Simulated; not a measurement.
Isolated molecules relaxed with PBE0-D4/def2-TZVP; ΔE leaves out vibrations. CCSD(T)/CBS is the MP2 limit (def2-TZVPP, def2-QZVPP) plus CCSD(T) − MP2 in def2-TZVPP, frozen cores. DFT in def2-TZVPP. B3LYP here is the variant with VWN-RPA as its local correlation; programs differ in this. Each species was taken in one conformer, which may not be the lowest.

Consider the isomerisation: `C=C=C(C)OC` → `C=C(C)C(C)=O`.

```json
{"level": "PBE-D4", "ΔE (eV)": "-1.78"}
{"level": "B2PLYP", "ΔE (eV)": "-1.85"}
{"level": "r2SCAN", "ΔE (eV)": "-1.85"}
{"level": "B3LYP", "ΔE (eV)": "-1.76"}
{"level": "HF/def2-TZVPP", "ΔE (eV)": "-1.93"}
{"level": "CCSD(T)/def2-TZVPP", "ΔE (eV)": "-1.89"}
{"level": "HF/def2-QZVPP", "ΔE (eV)": "-1.92"}
{"level": "SCS-MP2/def2-QZVPP", "ΔE (eV)": "-1.93"}
```

Task: What does CCSD(T)/CBS give? (Best estimate.)

Result: The calculation gave: -1.89 eV. The listed levels differ from it by 0.11, 0.04, 0.04, 0.13, -0.04, 0.00, -0.03, -0.04 eV.

Largest T1 diagnostic among the species: 0.013.

The D4 term adds −0.04 eV with B3LYP and −0.02 eV with PBE0; it sums over pairs of atoms, weighted by their polarisabilities, and B3LYP, whose exchange is more repulsive, gets the larger term. From PBE to PBE0 (25 % exact exchange), in def2-TZVPP and without D4, ΔE moves by −0.06 eV.

CCSD(T)/CBS has its own doubt, a few kJ/mol and more with outer-core shells, so smaller differences from it don't rank the levels.

Wall times of runs on species here (14 atoms): PBE-D4/def2-TZVPP single point (2 runs), 2.6 to 3.6 s each; PBE0-D4/def2-TZVPP single point (2 runs), 3.8 to 3.9 s each; MP2/def2-QZVPP single point (2 runs), 36 to 46 s each; PBE0-D4/def2-TZVP relaxation (2 runs), 54 to 57 s each; CCSD(T)/def2-TZVPP single point (2 runs), 9.2 to 19 min each. They ran on 4 threads of Arm Neoverse V1 or Intel Xeon Platinum 8488C. The hosts were shared with other jobs. The program was a development build.
